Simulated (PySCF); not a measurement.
# BCl (SMILES [B]Cl) at HF/3-21G

Aim: the vertical ionisation energy of BCl at HF/3-21G, from 2 runs. Input form: a Python script.

Program for the calculation: PySCF 2.14.0.

2 further runs of the same task are left out: 2 set aside as unsound or not needed.

## Step 1: The structure to begin with

BCl: 2 atoms, total charge 0, spin state singlet. SMILES: `[B]Cl`. The coordinates come from a PBE0-D4/def2-TZVP relaxation.

Bond lengths: B1–Cl2 1.718 Å.

## Step 2: The energy at HF/3-21G

File input.py:

```python
from pyscf import gto

system = gto.Mole()
system.atom = '''
B      0.000000     0.000000    -0.131638
Cl     0.000000     0.000000     3.114628
'''
system.verbose = 3
system.basis = '3-21g'
system.spin = 0
system.max_memory = 1860
system.unit = 'bohr'
system.build()

myscf = system.RHF()
myscf.conv_tol = 1e-10
myscf.kernel()
if not myscf.converged:
    myscf = myscf.newton().run(myscf.mo_coeff, myscf.mo_occ)

etot = myscf.e_tot
print('E(%s) = %.9f' % ('HF', etot))
```

Launch:

```sh
$ OMP_NUM_THREADS=1 python input.py
```

Log:

```text
converged SCF energy = -481.772980822322
E(HF) = -481.772980822
```

It took 0.72 s on 1 thread of Arm Neoverse V1, shared host; peak memory 0.12 GiB.

## Step 3: The doublet cation, same level

File job.py:

```python
from pyscf import gto

system = gto.Mole()
system.atom = [
    ('B', (-0.000000, -0.000000, -0.069660)),
    ('Cl', (0.000000, 0.000000, 1.648190)),
]
system.charge = 1
system.basis = '3-21g'
system.max_memory = 1860
system.spin = 1
system.verbose = 4
system.build()

calc0 = system.UHF()
calc0.conv_tol = 1e-10
calc0.kernel()
if not calc0.converged:
    calc0 = calc0.newton().run(calc0.mo_coeff, calc0.mo_occ)

energy = calc0.e_tot
print('E(%s) = %.9f' % ('HF', energy))
```

Launch:

```sh
$ OMP_NUM_THREADS=1 python job.py
```

Log:

```text
PySCF version 2.14.0

[INPUT] num. atoms = 2
[INPUT] num. electrons = 21
[INPUT] charge = 1
[INPUT] spin (= nelec alpha-beta = 2S) = 1
[INPUT] symmetry False subgroup None
[INPUT] Mole.unit = angstrom
[INPUT] Symbol           X                Y                Z      unit          X                Y                Z       unit  Magmom
[INPUT]  1 B      0.000000000000   0.000000000000  -0.069660000000 AA    0.000000000000   0.000000000000  -0.131638321837 Bohr   0.0
[INPUT]  2 Cl     0.000000000000   0.000000000000   1.648190000000 AA    0.000000000000   0.000000000000   3.114627701247 Bohr   0.0

nuclear repulsion = 26.183929288471
number of shells = 12
number of NR pGTOs = 42
number of NR cGTOs = 22
basis = 3-21g
ecp = {}

******** <class 'pyscf.scf.uhf.UHF'> ********
method = UHF
initial guess = minao
damping factor = 0
level_shift factor = 0
DIIS = <class 'pyscf.scf.diis.CDIIS'>
diis_start_cycle = 1
diis_space = 8
diis_damp = 0
SCF conv_tol = 1e-10
SCF conv_tol_grad = None
SCF max_cycles = 50
direct_scf = True
direct_scf_tol = 1e-13
number electrons alpha = 11  beta = 10
Set gradient conv threshold to 1e-05
init E= -481.562202633511
[... the frontier-level lines of each cycle are left out ...]

cycle= 1 E= -481.330686674648  delta_E= 0.232  |g|= 0.282  |ddm|=  1.1
cycle= 2 E= -481.410372845586  delta_E= -0.0797  |g|= 0.121  |ddm|= 0.696
cycle= 3 E= -481.42278760857  delta_E= -0.0124  |g|= 0.0486  |ddm|= 0.176
cycle= 4 E= -481.425686420181  delta_E= -0.0029  |g|= 0.0187  |ddm|= 0.0952
cycle= 5 E= -481.426663720153  delta_E= -0.000977  |g|= 0.00727  |ddm|= 0.0753
cycle= 6 E= -481.426827436685  delta_E= -0.000164  |g|= 0.00383  |ddm|= 0.0266
cycle= 7 E= -481.426891359488  delta_E= -6.39e-05  |g|= 0.000986  |ddm|= 0.0236
cycle= 8 E= -481.426894535689  delta_E= -3.18e-06  |g|= 0.000363  |ddm|= 0.00379
cycle= 9 E= -481.426895113362  delta_E= -5.78e-07  |g|= 9.83e-05  |ddm|= 0.00174
cycle= 10 E= -481.426895147099  delta_E= -3.37e-08  |g|= 1.18e-05  |ddm|= 0.000495
cycle= 11 E= -481.426895147324  delta_E= -2.25e-10  |g|= 2.61e-06  |ddm|= 3.41e-05
cycle= 12 E= -481.426895147334  delta_E= -9.44e-12  |g|= 4.67e-07  |ddm|= 7.26e-06
Extra cycle  E= -481.426895147334  delta_E= -5.68e-13  |g|= 2.06e-07  |ddm|= 9.87e-07
converged SCF energy = -481.426895147334  <S^2> = 0.76357671  2S+1 = 2.0135309
E(HF) = -481.426895147
```

Wall time 0.72 s (1 thread of Arm Neoverse V1, shared host); peak memory 0.12 GiB.

## Step 4: Summary of results

Level: HF/3-21G.

| quantity | value |
| --- | --- |
| singlet BCl: total energy | -481.77298 Eh |
| singlet BCl: dipole moment | 0.27 D |
| singlet BCl: HOMO energy | -10.55 eV |
| singlet BCl: LUMO energy | 1.85 eV |
| singlet BCl: HOMO–LUMO gap | 12.40 eV |
| doublet cation: total energy | -481.42690 Eh |
| doublet cation: HOMO energy (highest over α and β) | -21.56 eV |
| doublet cation: LUMO energy (lowest over α and β) | -8.35 eV |
| doublet cation: ⟨S²⟩ | 0.764 |
| vertical ionisation energy (to the doublet cation) | 9.417 eV |

In words: The vertical ionisation energy comes to 9.42 eV (909 kJ/mol). The negative HOMO energy of the first species, 10.55 eV, lies 1.13 eV above that difference.
